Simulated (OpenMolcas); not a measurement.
# NH+ (SMILES [NH+]): levels of theory compared

Aim: a comparison of 3 runs (U-r2SCAN/6-31G**, UPBE0/6-31G**, ROMP2/6-31G**) of NH+. 

The results are computed with OpenMolcas 26.06.

## Step 1: The structure to begin with

NH+: 2 atoms, total charge +1, spin state doublet. SMILES: `[NH+]`. The N1–H2 distance was set to 1.912 Å, away from the relaxed value.

## Step 2: A single-point energy at U-r2SCAN/6-31G(d,p) (spherical functions) (run 1)

Contents of job.input:

```
* HN Kohn-Sham DFT
>>> EXPORT MOLCAS_PRINT=2

&GATEWAY
  BasLib=$CurrDir
  Coord
  2
  angstrom
  N        0.000000       0.000000      -0.819450
  H        0.000000       0.000000       1.092650
  Basis=6-31Gss
  Group=NoSym

&SEWARD
  GridInput
  Grid=UltraFine
  End of Grid

&SCF
  UHF
  Charge=1
  Spin=2
  KSDFT=2
  1.0 MGGA_X_R2SCAN
  1.0 MGGA_C_R2SCAN
  Thresholds=1e-10 1e-07 1e-07 1e-05
  PrOrbitals=1 1
```

The basis set 6-31G** is read from a file made from the Basis Set Exchange's data (not shown).

On the command line:

```bash
$ export MOLCAS_MEM=1860
$ pymolcas job.input > job.log
```

The program printed:

```text
--- Start Module: gateway ---
[...]
--- Stop Module: gateway /rc=_RC_ALL_IS_WELL_ ---
--- Start Module: seward ---
[...]
      Basis functions           19
--- Stop Module: seward /rc=_RC_ALL_IS_WELL_ ---
--- Start Module: scf ---
[...]
       Convergence after  18 Iterations
[...]
::    Total KS-DFT energy                             -54.6068681406
[...]
      Total spin, S                                     0.9190650284
[...]
      Total electronic charge=    7.000000
      Total            charge=    1.000000
[...]
      Dipole Moment (debye):
      Origin of the operator (angstrom)=    0.0000    0.0000   -0.6911
                   X= -2.2434E-16               Y=  3.1577E-17               Z=  3.9721E+00           Total=  3.9721E+00
      Center of Charge (angstrom)
[...]
--- Stop Module: scf /rc=_RC_ALL_IS_WELL_ ---
[...]
```

Run time: 6.9 s. Hardware: 1 thread of Arm Neoverse V1, shared host; peak memory 0.37 GiB.

## Step 3: A single-point energy at UPBE0/6-31G(d,p) (spherical functions) (run 2)

Contents of job.input:

```
>>> EXPORT MOLCAS_PRINT=2
&gateway
baslib = $CurrDir
coord
2
angstrom
N        0.000000       0.000000      -0.819450
H        0.000000       0.000000       1.092650
basis = 6-31Gss
group = NoSym
&seward
gridinput
Grid=UltraFine
End of Grid
&scf
uhf
charge = 1
spin = 2
ksdft = PBE0
thresholds = 1e-10 1e-07 1e-07 1e-05
prorbitals = 1 1
```

The basis set 6-31G** is read from a file made from the Basis Set Exchange's data (not shown).

On the command line:

```bash
$ export MOLCAS_MEM=1860
$ pymolcas job.input > job.log
```

The program printed:

```text
--- Start Module: gateway ---
[...]
--- Stop Module: gateway /rc=_RC_ALL_IS_WELL_ ---
--- Start Module: seward ---
[...]
      Basis functions           19
--- Stop Module: seward /rc=_RC_ALL_IS_WELL_ ---
--- Start Module: scf ---
[...]
       Convergence after  24 Iterations
[...]
::    Total KS-DFT energy                             -54.5540702217
[...]
      Total spin, S                                     0.6133295618
[...]
      Total electronic charge=    7.000000
      Total            charge=    1.000000
[...]
      Dipole Moment (debye):
      Origin of the operator (angstrom)=    0.0000    0.0000   -0.6911
                   X=  5.9160E-14               Y= -2.6775E-15               Z=  3.4226E+00           Total=  3.4226E+00
      Center of Charge (angstrom)
[...]
--- Stop Module: scf /rc=_RC_ALL_IS_WELL_ ---
[...]
```

Run time: 6.3 s. Hardware: 1 thread of Arm Neoverse V1, shared host; peak memory 0.37 GiB.

## Step 4: The energy at ROMP2/6-31G(d,p) (spherical functions) (run 3)

Contents of job.inp:

```
>>> EXPORT MOLCAS_PRINT=2
&GATEWAY
BASLIB
$CurrDir
COORD
2
angstrom
N        0.000000       0.000000      -0.819450
H        0.000000       0.000000       1.092650
BASIS
6-31Gss
GROUP
NoSym
&SEWARD
&SCF
UHF
CHARGE
1
SPIN
2
THRESHOLDS
1e-10 1e-07 1e-07 1e-05
PRORBITALS
1 1
&RASSCF
FILEORB
$Project.UnaOrb
SPIN
2
NACTEL
1 0 0
INACTIVE
3
RAS2
1
OUTORBITALS
Canonical
ORBLISTING
Nothing
&CASPT2
IPEA
0.0
FROZEN
1
```

The basis set 6-31G** is read from a file made from the Basis Set Exchange's data (not shown).

On the command line:

```bash
$ export MOLCAS_MEM=1860
$ pymolcas job.inp > job.log
```

The program printed:

```text
--- Start Module: gateway ---
[...]
--- Stop Module: gateway /rc=_RC_ALL_IS_WELL_ ---
[...]
      Basis functions           19
[...]
       Convergence after  23 Iterations
[...]
::    Total SCF energy                                -54.3893814537
[...]
      Total spin, S                                     0.7871515804
[...]
--- Start Module: rasscf ---
[...]
      Number of active orbitals                  1
[...]
      Spin quantum number                      0.5
[...]
      Active orbitals                            1
[...]
      Number of CSFs                             1
[...]
      Number of root(s) required                 1
[...]
      Convergence after 10 iterations
[...]
      printout of CI-coefficients larger than  0.05 for root  1
      energy=     -54.354969
      conf/sym  1     Coeff  Weight
             1  u   1.00000 1.00000
      Natural orbitals and occupation numbers for root  1
      sym 1:   1.000000
      ************************************************************************************************************************
      *                                                    Final results                                                     *
[...]
::    RASSCF root number  1 Total energy:    -54.35496895
[...]
      Total electronic charge=    7.000000
      Total            charge=    1.000000
[...]
      Dipole Moment (debye):
      Origin of the operator (angstrom)=    0.0000    0.0000   -0.6911
                   X=  3.1869E-13               Y=  1.1354E-14               Z=  4.8277E+00           Total=  4.8277E+00
      Center of Charge (angstrom)
[...]
--- Stop Module: rasscf /rc=_RC_ALL_IS_WELL_ ---
--- Start Module: caspt2 ---
[...]
      E2 (Variational):          -0.1084820644
      Total energy:             -54.4634510145
[...]
      Reference weight:           0.95134
[...]
::    CASPT2 Root  1     Total energy:    -54.46345101
[...]
```

It took 2.7 s on 1 thread of Arm Neoverse V1, shared host; peak memory 0.37 GiB.

## Step 5: Overview of the runs

```
run                                   level  integration grid  frozen core orbitals  energy (Eh)  HOMO energy (eV)  LUMO energy (eV)   ⟨S²⟩  wall time
  1  U-r2SCAN/6-31G** (spherical functions)         UltraFine                     –   -54.606868            -18.94            -16.65  1.764      6.9 s
  2     UPBE0/6-31G** (spherical functions)         UltraFine                     –   -54.554070            -18.89            -16.32  0.990      6.3 s
  3     ROMP2/6-31G** (spherical functions)                 –                     1   -54.463451                 –                 –      –      2.7 s
```

## Step 6: What came out

| quantity | value |
| --- | --- |
| run 3: total energy | -54.46345 Eh |

Totals of different functionals can't be ranked against each other. Spin contamination of the reference: run 1 ⟨S²⟩ = 1.76, run 2 ⟨S²⟩ = 0.99. Where it is this large, the reference is a mixture of spin states, and values that rest on it are in doubt. All runs together took 16 s, the longest 6.9 s.
